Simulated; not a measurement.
Two structures of C2H7NO, closed shell, reached by relaxing down either side of one saddle point (PBE0-D4/def2-TZVP). Energies are electronic, without zero-point energy. Program: an electronic-structure code. Basis: def2-TZVPP and def2-QZVPP. Cores are frozen in the correlated methods. Extrapolation: Hartree–Fock as exp(−7.88 √X), correlation as X^−2.97. First:

H1  (0.249, 2.478, -0.255)
C2  (0.294, 1.605, -0.913)
C3  (0.169, 0.356, -0.111)
H4  (0.924, 0.199, 0.665)
N5  (-0.713, -0.543, -0.220)
H6  (-0.453, -1.779, 1.210)
O7  (-0.078, -2.230, 1.989)
H8  (1.269, 1.637, -1.408)
H9  (-0.492, 1.685, -1.665)
H10  (-1.386, -0.328, -0.956)
H11  (0.219, -3.081, 1.663)
(Å)

Second:

H1  (-0.023, -0.096, 1.457)
C2  (0.314, 1.271, -0.409)
C3  (0.574, 0.086, -0.975)
H4  (1.552, -0.090, -1.414)
N5  (-0.298, -0.965, -1.116)
H6  (0.125, -1.869, -1.233)
O7  (-0.652, -0.689, 1.892)
H8  (1.067, 2.047, -0.412)
H9  (-0.665, 1.515, -0.011)
H10  (-1.067, -0.984, -0.462)
H11  (-0.927, -0.224, 2.684)
(Å)

Question: Which bonds change from the first to the second?

Answer: C₂H₅N (CC=N) + H₂O → C₂H₅N (C=CN) + H₂O; bonds formed: H1–O7, N5–H6; bonds broken: H1–C2, H6–O7.

Question: Give the saddle point's structure and its height above each. (To be estimated.)

Answer: The calculation gives: 251.0 kJ/mol above the first and 231.8 kJ/mol above the second (CCSD(T) at an estimated basis limit (MP2 extrapolated from triple and quadruple zeta, plus CCSD(T) − MP2 in triple zeta)).
```
11
angstrom
H -0.2017 0.3049 0.8957
C 0.1393 1.1987 -0.3190
C 0.6075 -0.0175 -0.8022
H 1.6878 -0.1851 -0.7406
N -0.1170 -1.1156 -1.0115
H -0.3692 -1.1840 0.3971
O -0.6200 -0.6846 1.4004
H 0.8360 2.0146 -0.1630
H -0.8940 1.4828 -0.5148
H -1.0833 -0.8379 -1.2038
H 0.0146 -0.9762 2.0617
```

The T1 diagnostic stays at or below 0.015.

For scale, one of the runs: CCSD(T)/def2-TZVPP, 222 basis functions (an equivalent command: `dft run in.yaml --threads 4`). Hardware: 4 CPU threads, shared host. Wall time 90 s; peak host memory 3.8 GiB.
